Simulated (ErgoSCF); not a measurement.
# BHOF (SMILES [O]BF) at 4 levels

We compute a comparison of 4 runs (UHF/def2-SVP, UB3LYP/6-31G**, UPBE0/def2-SVP, UBLYP/aug-cc-pVDZ) of BHOF. 

The calculation is run with ErgoSCF 3.8.

### Step 1. The system as given

BHOF has 4 atoms, charge 0, and is taken as a doublet. As SMILES, `[O]BF`. The shape is that of a GFN2-xTB optimisation.

Bond lengths: O1–B2 1.245 Å, B2–F3 1.330 Å, B2–H4 1.235 Å. Angles: O1–B2–F3 137.8°, O1–B2–H4 112.3°, F3–B2–H4 110.0°.

### Step 2. A single-point energy at UHF/def2-SVP (run 1)

File input.ego:

```
# single point, BFHO
set_nthreads("env")
molecule_inline
O      2.25200552     0.61011698    -0.76093602
B      0.05081474     0.10242316    -0.10183734
F     -2.27959552     0.86540008    -0.65409090
H     -0.02322473    -1.57794021     1.51686426
EOF
scf.output_mulliken_pop = 1
scf.use_diagonalization = 1
spin_polarization = 1
scf.max_number_of_iterations = 120
basis = "def2-SVP"
tmpdir = "."
run "HF"
```

The basis set def2-SVP is read from a file made from the Basis Set Exchange's data (not shown).

Launch:

```console
$ ergo input.ego
```

The log of the run:

```text
[...]
INSC SCF_general constructor, number of basis functions: 47
[...]
INSC Energy   1 =        -85.10801215931
[...]
INDE E_LUMO =          0.02385479908
[...]
INSC Energy  25 =       -199.44740368206  ( diff     -0.000000000000909 )
[...]
RESC CONVERGED after  25 iterations.
RESC FINAL ENERGY:       -199.44740368206
RESC FINAL <S2> =          0.76240141286
[...]
INSC SCF: dipole_moment_x [atomic units] =       0.12654736
INSC SCF: dipole_moment_y [atomic units] =      -0.04423567
INSC SCF: dipole_moment_z [atomic units] =       0.03316988
[...]
```

Run time: 20 s. Hardware: 1 thread of Arm Neoverse N1, shared host.

### Step 3. A single-point energy at UB3LYP/6-31G(d,p) (spherical functions) (run 2)

File run.inp:

```
set_nthreads("env")
scf.max_number_of_iterations = 120
spin_polarization = 1
basis = "6-31G**"
scf.use_diagonalization = 1
tmpdir = "."
scf.output_mulliken_pop = 1
XC.sparse_mode = 0
XC.angint = 41
XC.radint = 1e-11
molecule_inline
O      2.25200552     0.61011698    -0.76093602
B      0.05081474     0.10242316    -0.10183734
F     -2.27959552     0.86540008    -0.65409090
H     -0.02322473    -1.57794021     1.51686426
EOF
run "B3LYP-G"
```

The basis set 6-31G** is read from a file made from the Basis Set Exchange's data (not shown).

Launch:

```console
$ ergo < run.inp
```

The log of the run:

```text
[...]
INDF Weighted mixed functional:
[...]
INSC Energy   1 =        -90.46172755456
[...]
INDE E_LUMO =         -0.20165517225
[...]
INSC Energy  25 =       -200.52973649356  ( diff     -0.000000000035755 )
[...]
RESC CONVERGED after  25 iterations.
RESC FINAL ENERGY:       -200.52973649356
RESC FINAL <S2> =          0.75544189056
[...]
INSC SCF: dipole_moment_x [atomic units] =      -0.15326561
INSC SCF: dipole_moment_y [atomic units] =      -0.17252561
INSC SCF: dipole_moment_z [atomic units] =       0.17794984
[...]
```

Run time: 29 s. Hardware: 1 thread of Arm Neoverse N1, shared host.

Run 3 isn't shown in full; the table further down has it.

### Step 4. The energy at UBLYP/aug-cc-pVDZ (run 4)

File ergo.in:

```
set_nthreads(1)
molecule_inline
O    2.25200552   0.61011698  -0.76093602
B    0.05081474   0.10242316  -0.10183734
F   -2.27959552   0.86540008  -0.65409090
H   -0.02322473  -1.57794021   1.51686426
EOF
spin_polarization = 1
XC.angint = 41
basis = "aug-cc-pVDZ"
tmpdir = "."
scf.output_mulliken_pop = 1
XC.radint = 1e-11
scf.max_number_of_iterations = 120
XC.sparse_mode = 0
scf.use_diagonalization = 1
run "BLYP"
```

The basis set aug-cc-pVDZ is read from a file made from the Basis Set Exchange's data (not shown).

Launch:

```console
$ ergo ergo.in
```

The log of the run:

```text
[...]
INDF Weighted mixed functional:
[...]
INSC Energy   1 =        -68.74059752082
[...]
INDE E_LUMO =         -0.24947946503
[...]
INSC Energy  37 =       -200.53188451894  ( diff     -0.000000000013870 )
[...]
RESC CONVERGED after  37 iterations.
RESC FINAL ENERGY:       -200.53188451894
RESC FINAL <S2> =          0.75369716166
[...]
INSC SCF: dipole_moment_x [atomic units] =      -0.22687686
INSC SCF: dipole_moment_y [atomic units] =      -0.25113588
INSC SCF: dipole_moment_z [atomic units] =       0.25911035
[...]
```

Run time: 89 s. Hardware: 1 thread of Arm Neoverse N1, shared host.

### Step 5. The series

```csv
run,level,integration grid,radint,angular grid order,energy (Eh),dipole moment (D),⟨S²⟩,wall time
1,UHF/def2-SVP,–,–,–,-199.447404,0.35,0.762,20 s
2,UB3LYP/6-31G** (spherical functions),Turbo,1e-11,41,-200.529736,0.74,0.755,29 s
3,UPBE0/def2-SVP,Turbo,1e-11,41,-200.166300,0.73,0.757,29 s
4,UBLYP/aug-cc-pVDZ,Turbo,1e-11,41,-200.531885,1.08,0.754,89 s
```

### Step 6. Results

```
            quantity          value
 run 4: total energy  -200.53188 Eh
run 4: dipole moment         1.08 D
         run 4: ⟨S²⟩          0.754
```

**Reading.** The dipole moment runs from 0.35 D (UHF/def2-SVP) to 1.08 D (UBLYP/aug-cc-pVDZ). The two ends differ in method and basis. Totals of different functionals can't be ranked against each other. All runs together took 2.8 min, the longest 89 s.
